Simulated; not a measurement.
# Molecular dynamics of BH6P

The input (input.yaml):

```yaml
crystal:
  periodic: [false, false, false]
  atoms:
    - { symbol: B, position_ang: [-0.041517, -0.282581, 0.190724] }
    - { symbol: H, position_ang: [0.100765, 0.398059, 1.242777] }
    - { symbol: H, position_ang: [0.914718, -0.115112, -0.485874] }
    - { symbol: H, position_ang: [-1.176959, -0.140537, -0.125508] }
    - { symbol: P, position_ang: [-0.063312, -2.364681, 0.80796] }
    - { symbol: H, position_ang: [-0.279924, -2.649046, -0.54196] }
    - { symbol: H, position_ang: [1.320588, -2.58308, 0.777237] }
    - { symbol: H, position_ang: [0.122641, -0.685422, 1.376943] }
basis:
  gaussian: { orbitals: "6-31G*" }
hamiltonian:
  xc: hf
md:
  timestep: 0.5
  n_steps: 200
  ensemble: nve
  temperature: 300.0
  initial_velocities: maxwell_boltzmann
  seed: 7672
```

Command:

```bash
$ dft run input.yaml --threads 1 --pin off --max-ram 2048MiB --backend cpu --events-out ev --progress --plain --runs-dir out
```

It starts at the highest image of a converged band. Of that band: Neighbouring images differ by up to 1.5 eV, so the band resolves the path poorly. A vibrational analysis at the climbing image gives one clearly imaginary mode, 1377i cm⁻¹: a first-order saddle point.

Output, in part (one step line in 7, the closing report, with atoms numbered from 0):

```
md step     0: t =     0.00 fs  T =   300.0 K  F+E_penalty+E_count = -10034.90384007 eV  E_kin = 0.232668 eV  conserved = -10034.67117207 eV  (24 SCF iters)
md step     7: t =     3.50 fs  T =   175.5 K  F+E_penalty+E_count = -10034.80559447 eV  E_kin = 0.136092 eV  conserved = -10034.66950296 eV  (24 SCF iters)
md step    14: t =     7.00 fs  T =   507.8 K  F+E_penalty+E_count = -10035.06457133 eV  E_kin = 0.393793 eV  conserved = -10034.67077844 eV  (24 SCF iters)
md step    21: t =    10.50 fs  T =   671.5 K  F+E_penalty+E_count = -10035.19163950 eV  E_kin = 0.520803 eV  conserved = -10034.67083670 eV  (23 SCF iters)
md step    28: t =    14.00 fs  T =  1052.8 K  F+E_penalty+E_count = -10035.48835764 eV  E_kin = 0.816519 eV  conserved = -10034.67183856 eV  (23 SCF iters)
md step    35: t =    17.50 fs  T =  1045.8 K  F+E_penalty+E_count = -10035.48143023 eV  E_kin = 0.811107 eV  conserved = -10034.67032294 eV  (23 SCF iters)
md step    42: t =    21.00 fs  T =  1151.3 K  F+E_penalty+E_count = -10035.56336116 eV  E_kin = 0.892922 eV  conserved = -10034.67043923 eV  (25 SCF iters)
md step    49: t =    24.50 fs  T =  1599.3 K  F+E_penalty+E_count = -10035.91220757 eV  E_kin = 1.240372 eV  conserved = -10034.67183549 eV  (21 SCF iters)
md step    56: t =    28.00 fs  T =  1794.5 K  F+E_penalty+E_count = -10036.06315555 eV  E_kin = 1.391758 eV  conserved = -10034.67139729 eV  (23 SCF iters)
md step    63: t =    31.50 fs  T =  1824.0 K  F+E_penalty+E_count = -10036.08493927 eV  E_kin = 1.414615 eV  conserved = -10034.67032450 eV  (23 SCF iters)
md step    70: t =    35.00 fs  T =  2030.5 K  F+E_penalty+E_count = -10036.24517321 eV  E_kin = 1.574756 eV  conserved = -10034.67041730 eV  (23 SCF iters)
md step    77: t =    38.50 fs  T =  2132.1 K  F+E_penalty+E_count = -10036.32432182 eV  E_kin = 1.653546 eV  conserved = -10034.67077607 eV  (22 SCF iters)
md step    84: t =    42.00 fs  T =  2184.6 K  F+E_penalty+E_count = -10036.36626979 eV  E_kin = 1.694296 eV  conserved = -10034.67197389 eV  (24 SCF iters)
md step    91: t =    45.50 fs  T =  1976.1 K  F+E_penalty+E_count = -10036.20256205 eV  E_kin = 1.532610 eV  conserved = -10034.66995205 eV  (23 SCF iters)
md step    98: t =    49.00 fs  T =  2288.6 K  F+E_penalty+E_count = -10036.44664413 eV  E_kin = 1.774918 eV  conserved = -10034.67172591 eV  (22 SCF iters)
md step   105: t =    52.50 fs  T =  2151.7 K  F+E_penalty+E_count = -10036.33824697 eV  E_kin = 1.668735 eV  conserved = -10034.66951237 eV  (23 SCF iters)
md step   112: t =    56.00 fs  T =  2185.9 K  F+E_penalty+E_count = -10036.36670478 eV  E_kin = 1.695284 eV  conserved = -10034.67142029 eV  (25 SCF iters)
md step   119: t =    59.50 fs  T =  2038.4 K  F+E_penalty+E_count = -10036.25063643 eV  E_kin = 1.580939 eV  conserved = -10034.66969748 eV  (25 SCF iters)
md step   126: t =    63.00 fs  T =  2393.0 K  F+E_penalty+E_count = -10036.52841143 eV  E_kin = 1.855936 eV  conserved = -10034.67247515 eV  (24 SCF iters)
md step   133: t =    66.50 fs  T =  2148.7 K  F+E_penalty+E_count = -10036.33656101 eV  E_kin = 1.666475 eV  conserved = -10034.67008601 eV  (25 SCF iters)
md step   140: t =    70.00 fs  T =  2124.2 K  F+E_penalty+E_count = -10036.31826844 eV  E_kin = 1.647481 eV  conserved = -10034.67078784 eV  (25 SCF iters)
md step   147: t =    73.50 fs  T =  2089.0 K  F+E_penalty+E_count = -10036.29022277 eV  E_kin = 1.620158 eV  conserved = -10034.67006435 eV  (25 SCF iters)
md step   154: t =    77.00 fs  T =  2360.2 K  F+E_penalty+E_count = -10036.50250243 eV  E_kin = 1.830512 eV  conserved = -10034.67199074 eV  (24 SCF iters)
md step   161: t =    80.50 fs  T =  2250.4 K  F+E_penalty+E_count = -10036.41687745 eV  E_kin = 1.745344 eV  conserved = -10034.67153382 eV  (25 SCF iters)
md step   168: t =    84.00 fs  T =  2052.2 K  F+E_penalty+E_count = -10036.26186521 eV  E_kin = 1.591598 eV  conserved = -10034.67026700 eV  (27 SCF iters)
md step   175: t =    87.50 fs  T =  2215.8 K  F+E_penalty+E_count = -10036.38932939 eV  E_kin = 1.718485 eV  conserved = -10034.67084418 eV  (25 SCF iters)
md step   182: t =    91.00 fs  T =  2218.8 K  F+E_penalty+E_count = -10036.39098834 eV  E_kin = 1.720800 eV  conserved = -10034.67018823 eV  (25 SCF iters)
md step   189: t =    94.50 fs  T =  2314.0 K  F+E_penalty+E_count = -10036.46685623 eV  E_kin = 1.794652 eV  conserved = -10034.67220409 eV  (25 SCF iters)
md step   196: t =    98.00 fs  T =  1981.4 K  F+E_penalty+E_count = -10036.20617831 eV  E_kin = 1.536697 eV  conserved = -10034.66948090 eV  (25 SCF iters)
md step   200: t =   100.00 fs  T =  2109.1 K  F+E_penalty+E_count = -10036.30609056 eV  E_kin = 1.635770 eV  conserved = -10034.67032007 eV  (42 SCF iters)
Total energy: -10036.30609056 eV, -368.8274459753 hartree
Atom 0 at    -0.298025     2.715399    -0.710775 Å, force     0.429061    -1.226502     0.672842 eV/Å
Atom 1 at     0.304510     2.396187     0.280419 Å, force    -0.144924     0.475821    -0.260259 eV/Å
Atom 2 at     0.215952     2.894618    -1.724344 Å, force     0.860415     0.535892    -0.760526 eV/Å
Atom 3 at    -1.443902     2.612333    -0.770268 Å, force    -1.144932     0.214182     0.349318 eV/Å
Atom 4 at     0.047797    -3.466133     1.143299 Å, force     0.981965     1.681888     1.591564 eV/Å
Atom 5 at     1.120913    -3.737790     0.297180 Å, force     0.011658    -0.452974    -0.088348 eV/Å
Atom 6 at    -0.661826    -4.632947     1.102088 Å, force     0.026909    -1.043331     0.056747 eV/Å
Atom 7 at     0.802894    -3.613131     2.422133 Å, force    -1.020153    -0.184976    -1.561337 eV/Å
Dipole moment:     0.081169    -0.148914     0.009305 e Å
```

The run went to its last step. The conserved energy stayed within 0.25 meV per atom of its start (net change 0.11 meV per atom), so the integration is sound. The kinetic energy rose, since the run started high on the potential surface and went downhill. It ends in pieces (BH3 + H3P), so much of that is their flight and rotation, not heat. A run of 0.1 ps of so small a system gives no equilibrium averages. The orbitals stay closed-shell, which can raise the energy where a bond breaks towards radicals; this wasn't checked here.

Between its relaxed ends the band would form B1–P5, H2–H8 and break B1–H2, P5–H8. These pairs go: B1–P5 2.17 → 6.46 Å, H2–H8 1.09 → 6.40 Å, B1–H2 1.26 → 1.20 Å, P5–H8 1.78 → 1.49 Å. In the last frame they stand as before the step (other bonds may differ from the relaxed reactants and products). Also parted: B1–H8 1.26 → 7.15 Å. It ends as BH3 + H3P. Pairs count as bonded within 1.25 times the sum of covalent radii (0.12 Å more for H–H).

Last frame:

```xyz
8
Properties=species:S:1:pos:R:3
B -0.298 2.715 -0.711
H 0.304 2.396 0.280
H 0.216 2.895 -1.724
H -1.444 2.612 -0.770
P 0.048 -3.466 1.143
H 1.121 -3.738 0.297
H -0.662 -4.633 1.102
H 0.803 -3.613 2.422
```

Run time: 86 s on 1 thread of Arm Neoverse V1, with other jobs on the host, peak memory 0.078 GiB.
